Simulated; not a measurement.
Someone proposes this structure and relaxes it. [CH3O]+ (intended: SMILES C=[OH+]), every atom displaced at random, sigma 0.20 A.

```xyz
5

C     -0.2752     0.1573    -0.1543
O      0.6739    -0.8652     0.0782
H     -1.2834    -0.5748    -0.1185
H     -0.6440     1.0549    -0.0450
H      1.5287     0.2278     0.2396
```
Charge +1, spin multiplicity 1.

Question: Does this structure survive relaxation with frozen-core CCSD(T)/def2-TZVP, restricted, and what comes out?

Answer: After 11 energy evaluations the energy has fallen by 107.2 kcal/mol and the intended bonds are there. Against the start: Newly counted as bonds: O2–H5 (1.40 → 0.99 Å). The end point (Cs): minimum.

Final geometry:
```xyz
5

C     -0.4069     0.0178    -0.0527
O      0.7005    -0.5440     0.0992
H     -1.2647    -0.6475    -0.1519
H     -0.4968     1.1059    -0.0824
H      1.4679     0.0677     0.1877
```

Bonds are judged by distance (1.2 times the sum of covalent radii, 1.32 for bridging hydrogen, 1.5 where pieces are held stiffly; atoms across a flat four-ring of two O, N, S or halogen bridges, and doubly bridged s-block atoms, are not joined).
